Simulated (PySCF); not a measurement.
**C₂H₃O₃−: NMR shifts and electronic excitations in gas and solvents**

Aim: compute the NMR shifts and electronic excitations of C₂H₃O₃− (`COC(=O)[O-]`), and see what a dielectric continuum does where one was used.

Programs: PySCF 2.14.0, with density-fitted response routines of our own. Each step states its level of theory. These are calculated values for one molecule, in the gas phase or a continuum, unless marked as measured. Atoms are numbered from 0 throughout.

## 1. The molecule as given

8 atoms, charge -1, multiplicity 1; geometry from: GFN2-xTB. The atoms were then displaced at random by about 0.01 Å, so the start is not that level's minimum.

Bonds of the start (Å): C0–O1 1.36, O1–C2 1.47, C2–O3 1.22, C2–O4 1.24, C0–H5 1.11, C0–H6 1.09, C0–H7 1.13.

## 2. Geometry optimisation at PBE0-D3(BJ)/def2-SVP

Job settings and geometry (Å):

```
{"job": {"xc": "PBE0", "basis": "def2-SVP", "d3": "d3bj", "grid": 1, "shake": 0.01, "kind": "geom"}, "charge": -1, "multiplicity": 1}
C     -1.010320    -0.163180     0.011600
O      0.186700    -0.785330    -0.130750
C      1.363720     0.091070    -0.038900
O      1.182790     1.282500     0.134830
O      2.415440    -0.546550    -0.151390
H     -1.241340     0.128210     1.054280
H     -1.799070    -0.822580    -0.350840
H     -1.042780     0.796710    -0.581300
```

On the command line:

```bash
> OMP_NUM_THREADS=1 python probes_run.py task.json out
```

This one command runs all jobs of the session in turn.

The log of the run:

```text
step   0  E = -303.18581885  max force = 0.029479
step   1  E = -303.18813841  max force = 0.007024
step   2  E = -303.18689233  max force = 0.025787
step   3  E = -303.18801318  max force = 0.009738
step   4  E = -303.18837733  max force = 0.009212
step   5  E = -303.18842873  max force = 0.009052
step   6  E = -303.18864424  max force = 0.001994
step   7  E = -303.18870138  max force = 0.001138
step   8  E = -303.18872693  max force = 0.000688
step   9  E = -303.18872836  max force = 0.000171
optimisation converged
```

It took 39 s on 1 thread of AMD EPYC, shared host; peak memory 0.36 GiB.

Step by step: (the energy doesn't fall at every step)

```
step  energy from step 0 (eV)  largest force component (eV/Å)
   0                   0.0000                          1.5159
   1                  -0.0631                          0.3612
   2                  -0.0292                          1.3260
   3                  -0.0597                          0.5007
   4                  -0.0696                          0.4737
   5                  -0.0710                          0.4655
   6                  -0.0769                          0.1025
   7                  -0.0784                          0.0585
   8                  -0.0791                          0.0354
   9                  -0.0792                          0.0088
```

Close pairs (by a distance rule), those that changed most:

```
 bond  before (Å)  after (Å)  change (Å)
C0–O1       1.357      1.382      +0.025
C0–H7       1.129      1.104      -0.024
C2–O3       1.218      1.237      +0.020
C0–H6       1.090      1.109      +0.018
O1–C2       1.470      1.456      -0.015
C2–O4       1.235      1.227      -0.008
C0–H5       1.107      1.115      +0.008
```

The end geometry stands in the next job.

```
                         at the end point                 value
  point group (found at 0.08 Å tolerance)                    C1
rotational constants (GHz, main isotopes)  11.292, 4.601, 3.338
```

## 3. Shielding tensors: PBE0/pcSseg-1 in chloroform

Job settings and geometry (Å):

```
{"job": {"kind": "nmr", "xc": "PBE0", "basis": "pcSseg-1", "solvent": "chloroform", "pop": true}, "charge": -1, "multiplicity": 1}
C     -0.986757    -0.118716     0.228468
O      0.196047    -0.785009    -0.028673
C      1.354455     0.045595    -0.324053
O      1.133129     1.262225    -0.365648
O      2.367828    -0.628031    -0.483717
H     -1.109179     0.156295     1.301564
H     -1.837722    -0.777949    -0.036458
H     -1.052588     0.823895    -0.343168
```

With the program's defaults for keys left out, this is: GIAO PBE0/pcSseg-1 NMR shielding, non-relativistic, IEF-PCM chloroform.

The log of the run:

```text
coarse grid: 7296 points
cycle   1  E = -303.1979112994  dE =  6.796e-01  |g| = 1.119e+00  |ddm| = 2.448e+00
cycle   2  E = -302.9769485383  dE =  2.210e-01  |g| = 1.611e+00  |ddm| = 1.586e+00
cycle   3  E = -303.4149039018  dE = -4.380e-01  |g| = 1.196e-01  |ddm| = 9.473e-01
cycle   4  E = -303.4172403020  dE = -2.336e-03  |g| = 5.862e-02  |ddm| = 1.160e-01
cycle   5  E = -303.4177749849  dE = -5.347e-04  |g| = 1.714e-02  |ddm| = 3.875e-02
cycle   6  E = -303.4178296651  dE = -5.468e-05  |g| = 2.132e-03  |ddm| = 1.080e-02
cycle   7  E = -303.4178304144  dE = -7.494e-07  |g| = 4.577e-04  |ddm| = 1.438e-03
final grid: 72160 points
cycle   8  E = -303.4785037023  dE = -6.750e-06  |g| = 1.232e-02  |ddm| = 1.413e-02
cycle   9  E = -303.4784797282  dE =  2.397e-05  |g| = 1.713e-02  |ddm| = 1.407e-02
cycle  10  E = -303.4785286932  dE = -4.896e-05  |g| = 5.799e-04  |ddm| = 8.344e-03
cycle  11  E = -303.4785287596  dE = -6.645e-08  |g| = 1.348e-04  |ddm| = 4.033e-04
cycle  12  E = -303.4785287631  dE = -3.420e-09  |g| = 6.411e-05  |ddm| = 1.085e-04
cycle  13  E = -303.4785287638  dE = -6.961e-10  |g| = 1.350e-05  |ddm| = 4.353e-05
converged SCF energy = -303.4785287638

GIAO shielding tensors (ppm)
atom      isotropic    diamagn.    paramagn.     s11        s22        s33       span
  0 C      133.847     244.624    -110.777    106.001    116.366    179.176     73.175
  1 O      195.492     401.191    -205.699     54.836    189.749    341.889    287.052
  2 C       25.733     243.944    -218.211    -64.896     37.964    104.131    169.027
  3 O      114.104     405.382    -291.278    -22.329     69.966    294.674    317.002
  4 O      107.473     402.755    -295.282    -25.176     85.374    262.221    287.397
  5 H       28.263      29.724      -1.462     24.022     25.988     34.778     10.755
  6 H       28.045      29.221      -1.176     23.987     26.297     33.851      9.864
  7 H       27.025      30.056      -3.031     23.821     26.417     30.837      7.016
```

Wall time 10 s (1 thread of AMD EPYC, shared host); peak memory 0.49 GiB.

Shifts follow as δ = σ(reference) − σ, with reference shieldings (ppm) from runs at the same level and on the same kind of geometry: 1H TMS 31.25, 13C TMS 185.2, 17O H2O 341.0. The references are single molecules in the same continuum, so shifts against H2O, NH3, PH3, H3PO4 or CFCl3 are not on the usual liquid scales and can be off by tens of ppm. Atoms listed in one row are averaged.

```
     atoms                              environment  σ (ppm)  δ (ppm)
        C2                         carbonate carbon     25.7    159.4
        C0                methyl carbon bonded to O    133.8     51.3
H5, H6, H7  hydrogen on a methyl carbon bonded to O    27.78     3.47
    O3, O4                       carboxylate oxygen    110.8    230.2
        O1                      ester alkoxy oxygen    195.5    145.5
```

Charges from the same density, by scheme (e):

```
 atoms  Mulliken    IAO  Hirshfeld  ESP fit
    C0     -0.04  -0.19      -0.08     0.05
    O1     -0.56  -0.46      -0.22    -0.54
    C2      0.56   0.63       0.15     0.99
O3, O4     -0.61  -0.67      -0.45    -0.81
```

Mayer bond orders: C0–O1 0.95, O1–C2 0.88, C2–O3 1.73, C2–O4 1.81.

## 4. Nuclear shieldings: PBE0/pcSseg-1 in dimethylsulfoxide

Settings changed since step 3:

```diff
@@ -1,2 +1,2 @@
-{"job": {"kind": "nmr", "xc": "PBE0", "basis": "pcSseg-1", "solvent": "chloroform", "pop": true}, "charge": -1, "multiplicity": 1}
+{"job": {"kind": "nmr", "xc": "PBE0", "basis": "pcSseg-1", "solvent": "dimethylsulfoxide", "pop": false}, "charge": -1, "multiplicity": 1}
 C     -0.986757    -0.118716     0.228468
```

With the program's defaults for keys left out, this is: GIAO PBE0/pcSseg-1 NMR shielding, non-relativistic, IEF-PCM dimethylsulfoxide.

The log of the run:

```text
coarse grid: 7296 points
cycle   1  E = -303.2220830221  dE =  6.554e-01  |g| = 1.116e+00  |ddm| = 2.448e+00
cycle   2  E = -303.0087259932  dE =  2.134e-01  |g| = 1.595e+00  |ddm| = 1.533e+00
cycle   3  E = -303.4368717884  dE = -4.281e-01  |g| = 1.129e-01  |ddm| = 9.075e-01
cycle   4  E = -303.4389527691  dE = -2.081e-03  |g| = 5.506e-02  |ddm| = 1.071e-01
cycle   5  E = -303.4394201507  dE = -4.674e-04  |g| = 1.675e-02  |ddm| = 3.622e-02
cycle   6  E = -303.4394717903  dE = -5.164e-05  |g| = 2.010e-03  |ddm| = 1.037e-02
cycle   7  E = -303.4394724546  dE = -6.642e-07  |g| = 4.203e-04  |ddm| = 1.375e-03
final grid: 72160 points
cycle   8  E = -303.5001237283  dE = -6.780e-06  |g| = 1.231e-02  |ddm| = 1.403e-02
cycle   9  E = -303.5001000640  dE =  2.366e-05  |g| = 1.708e-02  |ddm| = 1.392e-02
cycle  10  E = -303.5001486234  dE = -4.856e-05  |g| = 6.447e-04  |ddm| = 8.236e-03
cycle  11  E = -303.5001487029  dE = -7.949e-08  |g| = 1.853e-04  |ddm| = 4.695e-04
cycle  12  E = -303.5001487072  dE = -4.344e-09  |g| = 1.085e-04  |ddm| = 1.526e-04
cycle  13  E = -303.5001487094  dE = -2.156e-09  |g| = 1.004e-05  |ddm| = 6.676e-05
cycle  14  E = -303.5001487094  dE = -2.524e-11  |g| = 1.929e-06  |ddm| = 9.199e-06
converged SCF energy = -303.5001487094

GIAO shielding tensors (ppm)
atom      isotropic    diamagn.    paramagn.     s11        s22        s33       span
  0 C      133.769     244.927    -111.158    105.761    116.067    179.479     73.718
  1 O      192.991     401.523    -208.532     49.004    188.534    341.434    292.430
  2 C       24.881     244.000    -219.119    -63.767     38.780     99.631    163.399
  3 O      114.088     405.572    -291.484    -22.708     70.168    294.804    317.513
  4 O      110.881     403.003    -292.122    -21.420     90.648    263.415    284.835
  5 H       28.147      29.593      -1.446     23.933     25.833     34.673     10.740
  6 H       27.857      28.996      -1.139     23.793     26.052     33.725      9.933
  7 H       27.053      30.096      -3.043     23.808     26.389     30.960      7.152
```

Run time: 8.6 s. Hardware: 1 thread of AMD EPYC, shared host; peak memory 0.5 GiB.

This run: δ C2 160.6, C0 51.7, O3 230.6, O1 150.1, H5 3.55 ppm (means over like atoms).

## 5. Excited states and response: PBE0/def2-SVPD

Settings changed since step 4:

```diff
@@ -1,2 +1,2 @@
-{"job": {"kind": "nmr", "xc": "PBE0", "basis": "pcSseg-1", "solvent": "dimethylsulfoxide", "pop": false}, "charge": -1, "multiplicity": 1}
+{"job": {"kind": "uv", "xc": "PBE0", "basis": "def2-SVPD", "dynamic": true, "nstates": 6, "ntriplets": 0}, "charge": -1, "multiplicity": 1}
 C     -0.986757    -0.118716     0.228468
```

With the program's defaults for keys left out, this is: TDDFT PBE0/def2-SVPD, vertical, gas phase, core orbitals frozen in the response.

The log of the run:

```text
coarse grid: 7296 points
cycle   1  E = -302.9391262319  dE =  7.309e-01  |g| = 1.076e+00  |ddm| = 3.468e+00
cycle   2  E = -302.5817901158  dE =  3.573e-01  |g| = 1.748e+00  |ddm| = 5.775e+00
cycle   3  E = -303.1627248216  dE = -5.809e-01  |g| = 1.390e-01  |ddm| = 5.285e+00
cycle   4  E = -303.1650162139  dE = -2.291e-03  |g| = 9.635e-02  |ddm| = 1.795e-01
cycle   5  E = -303.1667300120  dE = -1.714e-03  |g| = 1.391e-02  |ddm| = 1.015e-01
cycle   6  E = -303.1667641171  dE = -3.411e-05  |g| = 7.115e-03  |ddm| = 1.991e-02
cycle   7  E = -303.1667730029  dE = -8.886e-06  |g| = 2.514e-03  |ddm| = 1.005e-02
final grid: 72160 points
cycle   8  E = -303.2260124682  dE = -7.131e-06  |g| = 1.158e-02  |ddm| = 6.285e-02
cycle   9  E = -303.2259783105  dE =  3.416e-05  |g| = 1.795e-02  |ddm| = 2.442e-02
cycle  10  E = -303.2260359509  dE = -5.764e-05  |g| = 1.630e-03  |ddm| = 1.489e-02
cycle  11  E = -303.2260364378  dE = -4.869e-07  |g| = 2.087e-04  |ddm| = 1.399e-03
cycle  12  E = -303.2260364448  dE = -6.996e-09  |g| = 1.042e-04  |ddm| = 2.696e-04
cycle  13  E = -303.2260364468  dE = -1.974e-09  |g| = 3.298e-05  |ddm| = 1.075e-04
cycle  14  E = -303.2260364470  dE = -1.861e-10  |g| = 1.079e-05  |ddm| = 3.483e-05
converged SCF energy = -303.2260364470

Static polarisability (au): isotropic 45.842, principal 35.091 45.621 56.814

Singlet excitations
state   eV       nm        f      main configurations
  1   5.2673    235.4   0.01517   H->L 0.95
  2   5.7841    214.4   0.00072   H-1->L 0.95
  3   6.0546    204.8   0.00957   H->L+1 0.86, H-2->L 0.10
  4   6.1421    201.9   0.00632   H-2->L 0.81, H->L+1 0.09
  5   6.2955    196.9   0.01676   H-3->L 0.91
  6   6.5737    188.6   0.00111   H-1->L+1 0.94
```

Wall time 16 s (1 thread of AMD EPYC, shared host); peak memory 0.57 GiB.

Frontier orbitals and where they lie:

```
orbital     eV                      atoms
 HOMO−3  -3.02  O1 55 %, O3 16 %, C0 10 %
 HOMO−2  -2.69  O3 35 %, O4 30 %, O1 22 %
 HOMO−1  -2.27  O4 48 %, O3 36 %, C2 12 %
   HOMO  -1.74   O4 48 %, O3 40 %, C2 5 %
   LUMO   4.44  C0 37 %, H6 18 %, H5 14 %
 LUMO+1   5.45  C2 33 %, O4 16 %, O3 12 %
 LUMO+2   6.09  O1 31 %, H6 20 %, O3 16 %
```

With each of the 6 states as a Gaussian band of 0.4 eV half-width at 1/e, the curve within the window shown has maxima at 234 nm (ε 630), 200 nm (ε 1,300) L/(mol cm). Beyond the last state computed it falls off for lack of states. The curve at chosen wavelengths:

```tsv
nm	ε (L/mol/cm)
180	124
183	251
187	517
190	763
194	1070
197	1219
200	1262
204	1161
207	1007
211	778
214	637
217	548
221	511
224	532
228	585
231	620
234	633
238	607
241	557
245	463
248	383
251	305
255	212
258	156
262	98
265	67
```

Further results of this job:

```
           property  computed
polarisability (Å³)      6.79
 HOMO–LUMO gap (eV)      6.18
      −ε(HOMO) (eV)      1.74
C6 with itself (au)       888
```

## 6. Excited states and response: PBE0/def2-SVPD in chloroform

Settings changed since step 5:

```diff
@@ -1,2 +1,2 @@
-{"job": {"kind": "uv", "xc": "PBE0", "basis": "def2-SVPD", "dynamic": true, "nstates": 6, "ntriplets": 0}, "charge": -1, "multiplicity": 1}
+{"job": {"kind": "uv", "xc": "PBE0", "basis": "def2-SVPD", "solvent": "chloroform", "nstates": 6, "ntriplets": 0}, "charge": -1, "multiplicity": 1}
 C     -0.986757    -0.118716     0.228468
```

With the program's defaults for keys left out, this is: TDDFT PBE0/def2-SVPD, vertical, IEF-PCM chloroform (non-equilibrium linear response), core orbitals frozen in the response.

The log of the run:

```text
coarse grid: 7296 points
cycle   1  E = -303.0309743052  dE =  6.392e-01  |g| = 1.065e+00  |ddm| = 3.468e+00
cycle   2  E = -302.7506376490  dE =  2.803e-01  |g| = 1.641e+00  |ddm| = 2.456e+00
cycle   3  E = -303.2454171238  dE = -4.948e-01  |g| = 1.033e-01  |ddm| = 1.577e+00
cycle   4  E = -303.2466256567  dE = -1.209e-03  |g| = 7.228e-02  |ddm| = 1.383e-01
cycle   5  E = -303.2475789690  dE = -9.533e-04  |g| = 9.970e-03  |ddm| = 5.689e-02
cycle   6  E = -303.2475997346  dE = -2.077e-05  |g| = 2.814e-03  |ddm| = 1.268e-02
cycle   7  E = -303.2476012861  dE = -1.551e-06  |g| = 8.464e-04  |ddm| = 3.161e-03
final grid: 72160 points
cycle   8  E = -303.3067666208  dE = -8.200e-06  |g| = 1.162e-02  |ddm| = 6.240e-02
cycle   9  E = -303.3067404291  dE =  2.619e-05  |g| = 1.678e-02  |ddm| = 2.450e-02
cycle  10  E = -303.3067908825  dE = -5.045e-05  |g| = 7.434e-04  |ddm| = 1.434e-02
cycle  11  E = -303.3067909888  dE = -1.064e-07  |g| = 2.116e-04  |ddm| = 7.858e-04
cycle  12  E = -303.3067909950  dE = -6.158e-09  |g| = 1.175e-04  |ddm| = 2.534e-04
cycle  13  E = -303.3067909978  dE = -2.795e-09  |g| = 1.002e-05  |ddm| = 1.072e-04
cycle  14  E = -303.3067909978  dE = -1.717e-11  |g| = 6.342e-06  |ddm| = 1.973e-05
converged SCF energy = -303.3067909978

Static polarisability (au): isotropic 52.765, principal 40.713 53.965 63.615

Singlet excitations
state   eV       nm        f      main configurations
  1   6.3278    195.9   0.01225   H->L 0.94
  2   6.8057    182.2   0.00559   H-1->L 0.94
  3   7.0284    176.4   0.00982   H->L+3 0.42, H-2->L 0.26, H->L+4 0.21
  4   7.0490    175.9   0.01677   H-2->L 0.64, H->L+3 0.19, H->L+4 0.09
  5   7.1909    172.4   0.05822   H-3->L 0.73, H->L+1 0.20
  6   7.3163    169.5   0.00531   H->L+1 0.69, H-3->L 0.18
```

Wall time 13 s (1 thread of AMD EPYC, shared host); peak memory 0.59 GiB.

Key values: HOMO -5.91 eV, LUMO 1.59 eV; lowest singlet 6.33 eV.

## 7. Excited states and response: PBE0/def2-SVPD in dimethylsulfoxide

Settings changed since step 6:

```diff
@@ -1,2 +1,2 @@
-{"job": {"kind": "uv", "xc": "PBE0", "basis": "def2-SVPD", "solvent": "chloroform", "nstates": 6, "ntriplets": 0}, "charge": -1, "multiplicity": 1}
+{"job": {"kind": "uv", "xc": "PBE0", "basis": "def2-SVPD", "solvent": "dimethylsulfoxide", "nstates": 6, "ntriplets": 0}, "charge": -1, "multiplicity": 1}
 C     -0.986757    -0.118716     0.228468
```

Level: TDDFT PBE0/def2-SVPD, vertical, IEF-PCM dimethylsulfoxide (non-equilibrium linear response), core orbitals frozen in the response.

The log of the run:

```text
coarse grid: 7296 points
cycle   1  E = -303.0546913241  dE =  6.155e-01  |g| = 1.062e+00  |ddm| = 3.468e+00
cycle   2  E = -302.7844099028  dE =  2.703e-01  |g| = 1.624e+00  |ddm| = 2.464e+00
cycle   3  E = -303.2669556321  dE = -4.825e-01  |g| = 9.650e-02  |ddm| = 1.542e+00
cycle   4  E = -303.2679693248  dE = -1.014e-03  |g| = 6.892e-02  |ddm| = 1.319e-01
cycle   5  E = -303.2688338018  dE = -8.645e-04  |g| = 9.658e-03  |ddm| = 5.424e-02
cycle   6  E = -303.2688531846  dE = -1.938e-05  |g| = 2.511e-03  |ddm| = 1.224e-02
cycle   7  E = -303.2688545093  dE = -1.325e-06  |g| = 4.236e-04  |ddm| = 2.673e-03
final grid: 72160 points
cycle   8  E = -303.3279928162  dE = -8.321e-06  |g| = 1.161e-02  |ddm| = 6.252e-02
cycle   9  E = -303.3279676176  dE =  2.520e-05  |g| = 1.662e-02  |ddm| = 2.461e-02
cycle  10  E = -303.3280170417  dE = -4.942e-05  |g| = 5.800e-04  |ddm| = 1.437e-02
cycle  11  E = -303.3280171159  dE = -7.417e-08  |g| = 1.003e-04  |ddm| = 6.409e-04
cycle  12  E = -303.3280171182  dE = -2.378e-09  |g| = 3.240e-05  |ddm| = 1.438e-04
cycle  13  E = -303.3280171184  dE = -1.595e-10  |g| = 1.683e-05  |ddm| = 4.322e-05
converged SCF energy = -303.3280171184

Static polarisability (au): isotropic 56.376, principal 44.144 58.335 66.649

Singlet excitations
state   eV       nm        f      main configurations
  1   6.5375    189.7   0.01070   H->L 0.97
  2   6.9734    177.8   0.00887   H-1->L 0.97
  3   7.0740    175.3   0.00042   H->L+3 0.83, H->L+4 0.11
  4   7.1991    172.2   0.01554   H-2->L 0.94
  5   7.3873    167.8   0.07944   H-3->L 0.91
  6   7.7023    161.0   0.00948   H->L+1 0.89
```

Wall time 15 s (1 thread of AMD EPYC, shared host); peak memory 0.59 GiB.

In short: HOMO -6.98 eV, LUMO 0.80 eV; lowest singlet 6.54 eV.

## 8. Side by side: NMR shifts

Shifts (ppm), means over like atoms, with basis size and wall time:

```
                               run     C2    C0    H5     O3     O1  functions   time
       PBE0/pcSseg-1 in chloroform  159.4  51.3  3.47  230.2  145.5        100   10 s
PBE0/pcSseg-1 in dimethylsulfoxide  160.6  51.7  3.55  230.6  150.1        100  8.6 s
```

The continuum's effect on the ground state:

```
          solvent      ε  polarisation energy (Eh)
       chloroform   4.71                   -0.0848
dimethylsulfoxide  46.83                   -0.1079
```

## 9. Run by run: electronic excitations

Excitations and ground-state properties, with basis size and wall time:

```
                                run  lowest singlet (eV)  brightest (eV)      f  gap (eV)  α (Å³)  functions  time
                     PBE0/def2-SVPD                 5.27            6.30  0.017      6.18    6.79        133  16 s
       PBE0/def2-SVPD in chloroform                 6.33            7.19  0.058      7.51    7.82        133  13 s
PBE0/def2-SVPD in dimethylsulfoxide                 6.54            7.39  0.079      7.78    8.35        133  15 s
```

The continuum's effect on the ground state:

```
          solvent      ε  polarisation energy (Eh)
       chloroform   4.71                   -0.0829
dimethylsulfoxide  46.83                   -0.1059
```

## 10. What came out

| quantity | value |
| --- | --- |
| point group | C1 |
| rotational constants (main isotopes) | 11.29, 4.60, 3.34 GHz |
| 13C shifts against TMS (PBE0/pcSseg-1, chloroform) | 159.4, 51.3 ppm |
| 1H shifts against TMS (PBE0/pcSseg-1, chloroform, means over atoms taken as alike) | 3.47 ppm |
| 17O shifts against H2O (PBE0/pcSseg-1, chloroform, means over atoms taken as alike) | 230.2, 145.5 ppm |
| lowest singlet (PBE0/def2-SVPD) | 5.27 eV (235 nm), f = 0.015 |
| brightest single state of those computed | state 5, 6.30 eV, f = 0.017 |
| range of the shift of O1 | 145.5 to 150.1 ppm |
| range of the lowest singlet | 5.27 to 6.54 eV |

**Reading.** The start of the PBE0/def2-SVP relaxation was shaken at random by about 0.01 Å, so part of the energy gained, and of the first lengths quoted, undoes that. The optimisation took 9 steps and gained 0.079 eV; among the close pairs (by a distance rule), C0–O1 changed most, from 1.357 to 1.382 Å. The lowest singlet, at 5.27 eV, is HOMO→LUMO 0.95 and is weak; of the 6 states computed, the strongest absorption comes from state 5 at 6.30 eV. The lowest singlet lies above −ε(HOMO); no detachment energy was computed, so the anion's states may not be bound. In ppm, O1 moves most: its shift spreads over 4.6 ppm, from 145.5 (PBE0/pcSseg-1 in chloroform) to 150.1 (PBE0/pcSseg-1 in dimethylsulfoxide). Part of that comes from the computed reference. Each shift counts from a reference computed in the same medium, and that reference moves with the solvent too, so shifts and shieldings show the solvent's effect differently. The continuum holds electrostatics alone: no hydrogen bonds to the solvent, and the gas-phase geometry is kept. The lowest singlet runs from 5.27 eV (PBE0/def2-SVPD) to 6.54 eV (PBE0/def2-SVPD in dimethylsulfoxide), while the orbital gap spans 6.18 to 7.78 eV. The lowest state need not be the same one in every run.
